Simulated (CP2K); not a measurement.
# MNDO run of CH7Si2 (SMILES C[SiH][SiH3]), part 2 of 2

CP2K 2026.2.

## 3. The distorted shape at the same level

job.inp

```
&GLOBAL
 PROJECT job
 RUN_TYPE ENERGY_FORCE
 PRINT_LEVEL MEDIUM
&END

&FORCE_EVAL
 METHOD QUICKSTEP
 &DFT
  MULTIPLICITY 2
  UKS T
  &QS
   METHOD MNDO
   EPS_DEFAULT 1.0E-10
   &SE
    &COULOMB
     CUTOFF [angstrom] 50
     RC_RANGE [angstrom] 0
    &END
    &EXCHANGE
     CUTOFF [angstrom] 50
     RC_RANGE [angstrom] 0
    &END
   &END
  &END
  # no periodic images
  &POISSON
   PERIODIC NONE
   POISSON_SOLVER ANALYTIC
  &END
  # SCF settings
  &SCF
   SCF_GUESS ATOMIC
   EPS_SCF 1.0E-06
   MAX_SCF 80
   &DIAGONALIZATION
    ALGORITHM STANDARD
   &END
   &MIXING
    METHOD DIRECT_P_MIXING
    ALPHA 0.4
   &END
  &END
  # extra output
  &PRINT
   &MOMENTS
    PERIODIC F
    REFERENCE COM
    MAX_MOMENT 1
   &END
   &MO ON
    ENERGIES T
    OCCUPATION_NUMBERS T
    NDIGITS 6
    &EACH
     QS_SCF 0
    &END
    ADD_LAST NUMERIC
   &END
   &HIRSHFELD OFF
   &END
  &END
 &END
 # atoms, cell and kinds
 &SUBSYS
  &CELL
   ABC 20.6 19.4 20.2
   PERIODIC NONE
  &END
  &COORD
   C     -1.575362     0.425240    -0.741309
   Si     0.217548    -0.228470    -0.707329
   Si     0.995738    -0.978150     1.304971
   H     -1.660442     1.349060    -0.172039
   H     -2.266132    -0.291990    -0.305589
   H     -1.912352     0.633560    -1.753149
   H      1.173190     0.961450    -1.604830
   H      0.130288    -2.064970     1.781331
   H      1.125638    -0.060500     2.449011
   H      2.338338    -1.530200     1.095251
  &END
  &TOPOLOGY
   &CENTER_COORDINATES
   &END
  &END
 &END
 &PRINT
  &FORCES ON
  &END
 &END
&END
```

Launch:

```
OMP_NUM_THREADS=1 cp2k.psmp job.inp > job.out
```

The log of the run:

```text
CP2K| version string:                                       CP2K version 2026.2
 CP2K| Input file name                                                   job.inp

 GLOBAL| Basis set file name                                           BASIS_SET
 GLOBAL| Potential file name                                           POTENTIAL
 GLOBAL| Coordinate file name                                      __STD_INPUT__
 GLOBAL| Method name                                                        CP2K
 GLOBAL| Project name                                                        job
 GLOBAL| Run type                                                   ENERGY_FORCE
 GLOBAL| FFT library                                                       FFTW3
 GLOBAL| Diagonalization library                                       ScaLAPACK
 GLOBAL| Global print level                                               MEDIUM
 GLOBAL| Total number of message passing processes                             1
 GLOBAL| Number of threads for this process                                    1
 GLOBAL| CPU model name                                 Intel(R) Xeon(R) 6975P-C

 CELL| Volume [angstrom^3]:                                          8072.728000
 CELL| Vector a [angstrom]:      20.600     0.000     0.000   |a| =    20.600000
 CELL| Vector b [angstrom]:       0.000    19.400     0.000   |b| =    19.400000
 CELL| Vector c [angstrom]:       0.000     0.000    20.200   |c| =    20.200000
 CELL| Angle (b,c), alpha [degree]:                                    90.000000
 CELL| Angle (a,c), beta  [degree]:                                    90.000000
 CELL| Angle (a,b), gamma [degree]:                                    90.000000
 CELL| Numerically orthorhombic:                                             YES
 CELL| Periodicity                                                          NONE

 GENERATE|  Preliminary Number of Bonds generated:                             0
 GENERATE|  Achieved consistency in connectivity generation.

                                   2008 - 2015

 SEMIEMPIRICAL|                             Coulomb Integral cutoff/taper values
 SEMIEMPIRICAL| Cutoff [a.u.]                                             94.486
 SEMIEMPIRICAL| Taper  [a.u.]                                             94.486
 SEMIEMPIRICAL| Range  [a.u.]                                              0.000

 SEMIEMPIRICAL|                            Exchange Integral cutoff/taper values
 SEMIEMPIRICAL| Cutoff [a.u.]                                             94.486
 SEMIEMPIRICAL| Taper  [a.u.]                                             94.486
 SEMIEMPIRICAL| Range  [a.u.]                                              0.000

 ATOMIC KIND INFORMATION

  1. Atomic kind: C                                     Number of atoms:       1

     Orbital Basis Set                                             Carbon_STO-6G

       Number of orbital shell sets:                                           2
       Number of orbital shells:                                               2
       Number of primitive Cartesian functions:                               12
       Number of Cartesian basis functions:                                    4
       Number of spherical basis functions:                                    4
       Norm type:                                                              2

     AE Potential information for                                         Carbon
       Gaussian exponent of the core charge distribution:               3.373250
       Electronic configuration (s p d ...):                       2   2   0   0

  2. Atomic kind: Si                                    Number of atoms:       2

     Orbital Basis Set                                            Silicon_STO-6G

       Number of orbital shell sets:                                           2
       Number of orbital shells:                                               2
       Number of primitive Cartesian functions:                               12
       Number of Cartesian basis functions:                                    4
       Number of spherical basis functions:                                    4
       Norm type:                                                              2

     AE Potential information for                                        Silicon
       Gaussian exponent of the core charge distribution:               1.623245
       Electronic configuration (s p d ...):                       2   2   0   0

  3. Atomic kind: H                                     Number of atoms:       7

     Orbital Basis Set                                           Hydrogen_STO-6G

       Number of orbital shell sets:                                           1
       Number of orbital shells:                                               1
       Number of primitive Cartesian functions:                                6
       Number of Cartesian basis functions:                                    1
       Number of spherical basis functions:                                    1
       Norm type:                                                              2

     AE Potential information for                                       Hydrogen
       Gaussian exponent of the core charge distribution:              12.500000
       Electronic configuration (s p d ...):                       1   0   0   0

 MOLECULE KIND INFORMATION

 All atoms are their own molecule, skipping detailed information

 TOTAL NUMBERS AND MAXIMUM NUMBERS

  Total number of            - Atomic kinds:                                   3
                             - Atoms:                                         10
                             - Shell sets:                                    13
                             - Shells:                                        13
                             - Primitive Cartesian functions:                 78
                             - Cartesian basis functions:                     19
                             - Spherical basis functions:                     19

  Maximum angular momentum of the orbital basis functions:                     1

 MODULE QUICKSTEP: ATOMIC COORDINATES IN ANGSTROM

   Atom Kind Element         X             Y             Z       Z(eff)     Mass
      1    1 C     6      8.688535     10.483195      9.010760   4.0000  12.0107
      2    2 Si   14     10.481445      9.829485      9.044740   4.0000  28.0855
      3    2 Si   14     11.259635      9.079805     11.057040   4.0000  28.0855
      4    3 H     1      8.603455     11.407015      9.580030   1.0000   1.0079
      5    3 H     1      7.997765      9.765965      9.446480   1.0000   1.0079
      6    3 H     1      8.351545     10.691515      7.998920   1.0000   1.0079
      7    3 H     1     11.437087     11.019405      8.147239   1.0000   1.0079
      8    3 H     1     10.394185      7.992985     11.533400   1.0000   1.0079
      9    3 H     1     11.389535      9.997455     12.201080   1.0000   1.0079
     10    3 H     1     12.602235      8.527755     10.847320   1.0000   1.0079

 SCF PARAMETERS         Density guess:                                    ATOMIC
                        --------------------------------------------------------
                        max_scf:                                              80
                        max_scf_history:                                       0
                        max_diis:                                              4
                        --------------------------------------------------------
                        eps_scf:                                        1.00E-06
                        eps_scf_history:                                0.00E+00
                        eps_diis:                                       1.00E-01
                        eps_eigval:                                     1.00E-05
                        --------------------------------------------------------
                        level_shift [a.u.]:                             0.000000
                        --------------------------------------------------------
                        Mixing method:                           DIRECT_P_MIXING
                        --------------------------------------------------------
                        No outer SCF

 PW_GRID| Information for grid number                                          1
 PW_GRID| Cutoff [a.u.]                                                      1.0
 PW_GRID| spherical cutoff:                                                   NO
 PW_GRID|   Bounds   1             -9       8                Points:          18
 PW_GRID|   Bounds   2             -9       8                Points:          18
 PW_GRID|   Bounds   3             -9       8                Points:          18
 PW_GRID| Volume element (a.u.^3)   9.341         Volume (a.u.^3)     54477.4695
 PW_GRID| Grid span                                                    FULLSPACE

 POISSON| Solver                                                        ANALYTIC
 POISSON| Periodicity                                                       NONE

 Extrapolation method: initial_guess

 Spin 1

 Number of electrons:                                                         10
 Number of occupied orbitals:                                                 10
 Number of molecular orbitals:                                                10

 Spin 2

 Number of electrons:                                                          9
 Number of occupied orbitals:                                                  9
 Number of molecular orbitals:                                                 9

 Number of orbital functions:                                                 19
 Number of independent orbital functions:                                     19

 SCF WAVEFUNCTION OPTIMIZATION

  Step     Update method      Time    Convergence         Total energy    Change
  ------------------------------------------------------------------------------
     1 P_Mix/Diag. 0.40E+00    0.0     0.40411742       -10.1635159809 -1.02E+01
     2 P_Mix/Diag. 0.40E+00    0.0     0.24336093       -11.5706421246 -1.41E+00
     3 P_Mix/Diag. 0.40E+00    0.0     0.14639716       -12.6680697005 -1.10E+00
     4 P_Mix/Diag. 0.40E+00    0.0     0.08807231       -13.4184525493 -7.50E-01
     5 DIIS/Diag.  0.27E-02    0.0     0.08354675       -13.9021375524 -4.84E-01
     6 DIIS/Diag.  0.30E-02    0.0     0.01192572       -14.6771637441 -7.75E-01
     7 DIIS/Diag.  0.16E-02    0.0     0.03716407       -14.6772412170 -7.75E-05
     8 DIIS/Diag.  0.35E-02    0.0     0.01426576       -14.6760972428  1.14E-03
     9 DIIS/Diag.  0.40E-02    0.0     0.03839884       -14.6765309233 -4.34E-04
    10 DIIS/Diag.  0.62E-03    0.0     0.00597646       -14.6775037741 -9.73E-04
    11 DIIS/Diag.  0.37E-03    0.0     0.00450803       -14.6775275951 -2.38E-05
    12 DIIS/Diag.  0.17E-03    0.0     0.00304127       -14.6775367002 -9.11E-06
    13 DIIS/Diag.  0.69E-04    0.0     0.00118398       -14.6775399382 -3.24E-06
    14 DIIS/Diag.  0.17E-04    0.0     0.00010121       -14.6775402369 -2.99E-07
    15 DIIS/Diag.  0.94E-05    0.0     0.00008945       -14.6775402504 -1.35E-08
    16 DIIS/Diag.  0.49E-05    0.0     0.00005615       -14.6775402595 -9.06E-09
    17 DIIS/Diag.  0.23E-05    0.0     0.00001901       -14.6775402614 -1.95E-09
    18 DIIS/Diag.  0.12E-05    0.0     0.00001149       -14.6775402616 -2.32E-10
    19 DIIS/Diag.  0.65E-06    0.0     0.00000423       -14.6775402617 -5.60E-11
    20 DIIS/Diag.  0.49E-06    0.0     0.00000615       -14.6775402617 -1.78E-11
    21 DIIS/Diag.  0.38E-06    0.0     0.00000265       -14.6775402617 -2.18E-11
    22 DIIS/Diag.  0.39E-06    0.0     0.00000453       -14.6775402617 -3.48E-12
    23 DIIS/Diag.  0.29E-06    0.0     0.00000146       -14.6775402617 -8.95E-12
    24 DIIS/Diag.  0.23E-06    0.0     0.00000339       -14.6775402617 -1.80E-12
    25 DIIS/Diag.  0.28E-06    0.0     0.00000103       -14.6775402617  2.71E-12
    26 DIIS/Diag.  0.25E-06    0.0     0.00000093       -14.6775402617 -1.38E-12

  *** SCF run converged in    26 steps ***

  Core-core repulsion energy [eV]:                            805.37625204499454
  Core Hamiltonian energy [eV]:                              -552.50040540464931
  Two-electron integral energy [eV]:                        -1304.54405754568256
  Electronic energy [eV]:                                   -1204.77243417749060

  Total energy [eV]:                                         -399.39618213249611

  Atomic reference energy [eV]:                               402.14983761906410
  Heat of formation [kcal/mol]:                                63.50080909172976

 MO| ALPHA EIGENVALUES AND OCCUPATION NUMBERS
 MO|
 MO|  Index      Eigenvalue [a.u.]        Eigenvalue [eV]             Occupation
 MO|      1              -1.145888             -31.181187               1.000000
 MO|      2              -0.791027             -21.524945               1.000000
 MO|      3              -0.542729             -14.768398               1.000000
 MO|      4              -0.513659             -13.977366               1.000000
 MO|      5              -0.512084             -13.934510               1.000000
 MO|      6              -0.436271             -11.871543               1.000000
 MO|      7              -0.434302             -11.817970               1.000000
 MO|      8              -0.397309             -10.811341               1.000000
 MO|      9              -0.358000              -9.741682               1.000000
 MO|     10              -0.294997              -8.027266               1.000000
 MO| Sum:                                                              10.000000
 MO| E(Fermi):           -0.294997 a.u.         -8.027266 eV

 MO| BETA EIGENVALUES AND OCCUPATION NUMBERS
 MO|
 MO|  Index      Eigenvalue [a.u.]        Eigenvalue [eV]             Occupation
 MO|      1              -1.143143             -31.106492               1.000000
 MO|      2              -0.784664             -21.351790               1.000000
 MO|      3              -0.523926             -14.256744               1.000000
 MO|      4              -0.511832             -13.927650               1.000000
 MO|      5              -0.511128             -13.908487               1.000000
 MO|      6              -0.436855             -11.887427               1.000000
 MO|      7              -0.434288             -11.817584               1.000000
 MO|      8              -0.398260             -10.837200               1.000000
 MO|      9              -0.354647              -9.650447               1.000000
 MO| Sum:                                                               9.000000
 MO| E(Fermi):           -0.354647 a.u.         -9.650447 eV

 POPULATION ANALYSIS

 # Atom  Element  Kind  Atomic population (alpha,beta)   Net charge  Spin moment
      1     C        1           2.041446     2.114280    -0.155727    -0.072834
      2     Si       2           2.542766     1.308541     0.148693     1.234225
      3     Si       2           1.335330     1.400054     1.264616    -0.064724
      4     H        3           0.511543     0.498623    -0.010167     0.012920
      5     H        3           0.508192     0.503263    -0.011455     0.004928
      6     H        3           0.503390     0.497367    -0.000757     0.006024
      7     H        3           0.532801     0.648024    -0.180825    -0.115223
      8     H        3           0.675994     0.679752    -0.355746    -0.003758
      9     H        3           0.673182     0.670515    -0.343698     0.002667
     10     H        3           0.675355     0.679580    -0.354935    -0.004225
 # Total charge and spin        10.000000     9.000000     0.000000

 SE_DIPOLE| Dipole type                                             non-periodic
 SE_DIPOLE| Moment [a.u.]           0.06740796       0.08390723      -0.12369744
 SE_DIPOLE| Moment [Debye]          0.17133392       0.21327088      -0.31440750
 SE_DIPOLE| Derivative [a.u.]       0.00000000       0.00000000       0.00000000

 ENERGY| Total FORCE_EVAL ( QS ) energy [hartree]            -14.677540261749634

 FORCES| Atomic forces [hartree/bohr]
 FORCES|   Atom     x               y               z               |f|
 FORCES|      1  4.76103528E-02 -2.04718377E-02 -1.20218974E-03   5.18390499E-02
 FORCES|      2  6.40737285E-03  7.10992466E-02 -4.05287636E-03   7.15023293E-02
 FORCES|      3  7.32444232E-03 -1.41140016E-02  4.42980639E-03   1.65068374E-02
 FORCES|      4  2.70582324E-03  1.05170733E-02  7.20824476E-03   1.30341514E-02
 FORCES|      5 -6.52689355E-03 -1.07105048E-02  5.58020152E-03   1.37278513E-02
 FORCES|      6 -5.49437411E-04  1.17516973E-03 -1.35877698E-02   1.36495565E-02
 FORCES|      7 -4.12129315E-02 -5.64941050E-02  3.83521949E-02   7.97557551E-02
 FORCES|      8  1.82006991E-02  2.36501871E-02 -1.13165706E-02   3.19164780E-02
 FORCES|      9 -5.15185549E-03 -1.63752657E-02 -2.94576608E-02   3.40946435E-02
 FORCES|     10 -2.88075723E-02  1.17240381E-02  4.04661963E-03   3.13640626E-02
 FORCES| Sum    -1.38777878E-17 -1.11022302E-16  3.12250226E-16
 FORCES| Total atomic force                                       3.31690742E-16

 MEMORY| Estimated peak process memory [MiB]                                 187

 -------------------------------------------------------------------------------
 ----                             MULTIGRID INFO                            ----
 -------------------------------------------------------------------------------
 total grid count     :           930              cutoff [a.u.]            1.00

 -------------------------------------------------------------------------------
 -                                                                             -
 -                                T I M I N G                                  -
 -                                                                             -
 -------------------------------------------------------------------------------
 SUBROUTINE                       CALLS  ASD         SELF TIME        TOTAL TIME
                                MAXIMUM       AVERAGE  MAXIMUM  AVERAGE  MAXIMUM
 CP2K                                 1  1.0    0.003    0.003    0.053    0.053
 qs_forces                            1  2.0    0.000    0.000    0.046    0.046
 qs_energies                          1  3.0    0.000    0.000    0.045    0.045
 scf_env_do_scf                       1  4.0    0.000    0.000    0.044    0.044
 scf_env_do_scf_inner_loop           26  5.0    0.001    0.001    0.044    0.044
 qs_scf_new_mos                      26  6.0    0.000    0.000    0.032    0.032
 calculate_dm_sparse                 52  7.0    0.000    0.000    0.017    0.017
 cp_dbcsr_plus_fm_fm_t               52  8.0    0.000    0.000    0.016    0.016
 dbcsr_multiply_generic              52  9.0    0.001    0.001    0.013    0.013
 rebuild_ks_matrix                   27  6.9    0.000    0.000    0.009    0.009
 build_se_fock_matrix                27  7.9    0.000    0.000    0.009    0.009
 qs_ks_update_qs_env                 26  6.0    0.000    0.000    0.009    0.009
 build_fock_matrix_coulomb           27  8.9    0.002    0.002    0.007    0.007
 make_m2s                           104 10.0    0.000    0.000    0.006    0.006
 copy_dbcsr_to_fm                    52  7.0    0.000    0.000    0.006    0.006
 -------------------------------------------------------------------------------

 -------------------------------------------------------------------------------
```

Run time: 0.91 s. Hardware: 1 thread of Intel Xeon 6975P-C (Granite Rapids), shared host; peak memory 0.19 GiB.

## 4. Summary of results

What follows sums up all 2 parts.

Level: MNDO.

| quantity | value |
| --- | --- |
| first shape: total energy | -14.71219 Eh |
| first shape: dipole moment | 0.10 D |
| first shape: HOMO energy (highest over α and β) | -7.95 eV |
| first shape: heat of formation at this unrelaxed shape | 41.8 kcal/mol |
| first shape: largest force on an atom | 2.579 eV/Å |
| distorted shape: total energy | -14.67754 Eh |
| distorted shape: dipole moment | 0.42 D |
| distorted shape: HOMO energy (highest over α and β) | -8.03 eV |
| distorted shape: heat of formation at this unrelaxed shape | 63.5 kcal/mol |
| distorted shape: largest force on an atom | 4.101 eV/Å |
| energy change with the Si2–H7 bond stretched from 1.475 to 1.770 Å | 0.943 eV |

With the Si2–H7 bond stretched from 1.475 to 1.770 Å the energy rises by 0.94 eV (91.0 kJ/mol). The first shape isn't relaxed at this level, so the change isn't measured from a minimum. The largest force (first shape) is 2.58 eV/Å: the shape isn't a stationary point for this species at this level.
